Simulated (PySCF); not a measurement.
carbon tetrachloride (CCl₄), SMILES ClC(Cl)(Cl)Cl. Heavy atoms are numbered as in [Cl:1][C:2]([Cl:3])([Cl:4])[Cl:5].

Geometry: B3LYP-D3(BJ)/def2-SVP.

Level of theory: PySCF with r2SCAN/def2-TZVP.

Atomic charges (e), one atom of each kind:

```json
[
 {"atom": "Cl1", "meta-Löwdin": "-0.02", "Löwdin": "0.34", "IAO": "0.00"},
 {"atom": "C2", "meta-Löwdin": "0.08", "Löwdin": "-1.36", "IAO": "0.01"}
]
```

Computed Mayer and Wiberg (Löwdin basis) orders of the bonds:
| bond | Mayer | Wiberg |
|---|---|---|
| Cl1–C2 | 1.12 | 1.70 |
| C2–Cl3 | 1.12 | 1.70 |
| C2–Cl4 | 1.12 | 1.70 |
| C2–Cl5 | 1.12 | 1.70 |
